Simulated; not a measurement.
## Transverse phonon frequency at X of fcc Ir at several levels of theory

No measured value is used here.

```tsv
level (code)	value (cm⁻¹)	cell (Å³/atom)
LDA	150	13.84
PBE	139	14.50
PBEsol	147	14.05
r²SCAN	144	14.20
```

Density-functional levels without +SOC have no spin–orbit coupling. Each level is taken at its own relaxed cell. Cutoffs differ between the levels. The program's density-functional and Hartree–Fock values are scalar-relativistic unless marked +SOC, with PAW data made under PBE.

The program is a code for electronic structure.
